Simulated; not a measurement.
The input, for the program:

```yaml
crystal:
  periodic: [false, false, false]
  atoms:
    - {symbol: B, position_ang: [0.000000, 0.000000, 0.000000]}
    - {symbol: As, position_ang: [0.000000, 0.000000, 1.586000]}
basis:
  gaussian: {orbitals: cc-pVDZ}
total_charge: 1
magnetization: {spin_polarized: true, initial_magnetization: 3}
correlation: {method: ccsd, electrons: outside_noble_gas}
output: {forces: true}
```

```sh
$ dft run in.yaml --threads 1 --pin off --events-out ev --progress --plain --max-ram 2393MiB
```

**Question.** Roughly how long does this take on 1 thread of Arm Neoverse V1, shared host, and how much host memory?

**Answer.** 2 s wall and 0.1 GiB.

```
462 factors; integrals over basis functions are off by at most 1.3e-3 eV
mean field evaluation 1: about -61452.5742 eV, gradient 6.7e0 eV
mean field evaluation 2: about -61452.6618 eV, gradient 6.8e0 eV
mean field evaluation 4: about -61453.5468 eV, gradient 1.7e0 eV
mean field evaluation 8: about -61453.6564 eV, gradient 2.3e-1 eV
mean field evaluation 16: about -61452.5742 eV, gradient 6.7e0 eV
mean field evaluation 32: about -61451.3767 eV, gradient 4.1e-2 eV
mean field evaluation 64: about -61451.3769 eV, gradient 2.1e-3 eV
mean field -61453.65800248 eV, -2258.3802768056 hartree, gradient 2.0e-6 eV, S^2 3.755654; 1 other end points of the search recorded, 0 dependent functions left out
determinant -61453.65800248 eV, -2258.3802768056 hartree, with singles and doubles -61456.84196928 eV, -2258.4972854274 hartree
determinant -61451.37686591 eV, -2258.2964465830 hartree, with singles and doubles -61454.75279251 eV, -2258.4205095972 hartree
15 core orbitals not correlated: weight in the atoms' cores, before any rotation towards them, 0.999 or more for the frozen orbitals, at most 0.001 for the correlated occupied ones
reference -61453.65800248 eV, -2258.3802768056 hartree; 5, 2 occupied and 21, 24 virtual orbitals, 462 factors
second order -2.50734886 eV of doubles, -0.00000000 eV of singles
cycle   1  -3.18390412 eV  change    6.3e-5 eV  update   6.9e-4
cycle   2  -3.18399743 eV  change   -9.3e-5 eV  update   4.2e-4
cycle   3  -3.18398626 eV  change    1.1e-5 eV  update   1.2e-4
cycle   4  -3.18404588 eV  change   -6.0e-5 eV  update   5.8e-5
cycle   5  -3.18413181 eV  change   -8.6e-5 eV  update   2.1e-5
cycle   6  -3.18415389 eV  change   -2.2e-5 eV  update   6.0e-6
cycle   7  -3.18415366 eV  change    2.3e-7 eV  update   1.7e-6
cycle   8  -3.18415259 eV  change    1.1e-6 eV  update   5.9e-7
the calculation of the forces begins
Total energy: -61456.84215506 eV, -2258.4972922548 hartree
Atom 0 at     0.000000     0.000000     0.000000 Å, force     0.000000     0.000000   -16.600657 eV/Å
Atom 1 at     0.000000     0.000000     1.586000 Å, force    -0.000000     0.000000    16.600657 eV/Å
Dipole moment:    -0.000000    -0.000000    -0.312625 e Å
```

Forces (eV/Å):
```
B     0.000   0.000 -16.601
As    0.000   0.000  16.601
```
